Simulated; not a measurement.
# What a trial cell of CaCu₂P₂ relaxes into

Level of theory: DFT PBE, scalar-relativistic, plane waves, PAW. Cutoff 420 eV, Γ-centred k mesh, Gaussian smearing, no spin polarisation in the final step.

CaCu₂P₂ was placed on the sites of a reported CaIn2P2 cell (P6_3/mmc, No. 194), with P in place of In, Cu in place of P, at a guessed volume.

```xyz
10
Lattice="3.5257 0.0000 0.0000 -1.7628 3.0533 0.0000 0.0000 0.0000 15.2599" Properties=species:S:1:pos:R:3 pbc="T T T"
Ca    0.0000    0.0000    7.6299
Ca    0.0000    0.0000    0.0000
Cu    0.0000    2.0356    6.0550
Cu    1.7628    1.0178   13.6849
Cu    0.0000    2.0356    1.5750
Cu    1.7628    1.0178    9.2049
P     1.7628    1.0178    5.0257
P     0.0000    2.0356   12.6556
P     1.7628    1.0178    2.6042
P     0.0000    2.0356   10.2342
```

Cell and atoms relax at zero pressure; the relaxation can't lower the symmetry of the start. After a coarse first stage the cell is made exact in the group found at 0.06 Å.

The zero of energy is the elements' standard structures at the same level; no fitted shifts are applied.

**Question.** Which crystal results?

**Answer.** It keeps P6_3/mmc (No. 194), but not the shape of the type it started on. Conventional cell: a = 4.051 Å, c = 12.405 Å. Ca has 6 Cu at 2.97 Å and 6 P at 3.03 Å; around Cu lie 3 P at 2.34 Å and 1 Cu at 2.55 Å (next Ca at 2.97 Å); P is coordinated by 1 P at 2.33 Å and 3 Cu at 2.34 Å.

```xyz
10
Lattice="4.0507 0.0000 0.0000 -2.0254 3.5080 0.0000 0.0000 0.0000 12.4046" Properties=species:S:1:pos:R:3 pbc="T T T"
Ca    0.0000    0.0000    6.2023
Ca    0.0000    0.0000    0.0000
Cu    0.0000    2.3387    4.3778
Cu    2.0254    1.1693   10.5802
Cu    0.0000    2.3387    1.8245
Cu    2.0254    1.1693    8.0268
P     2.0254    1.1693    4.2686
P     0.0000    2.3387   10.4709
P     2.0254    1.1693    1.9337
P     0.0000    2.3387    8.1361
```

**Question.** What are its volume, energy, density and gap?

**Answer.** The volume per atom is 17.63 Å³ and the density is 4.32 g/cm³. The energy over the elements is -0.43 eV/atom and the gap on the 12×12×4 mesh is 0 eV (a metal).

The final run used a 12×12×4 mesh on its 10-atom cell and 0.10 eV smearing. The k mesh leaves about 4 meV/atom of noise in metals. Symmetry constrained the relaxation, so the result can be a saddle point.

Cost: 4 runs of about 5.3 core-minutes in all, on Arm Neoverse V1 (shared hosts).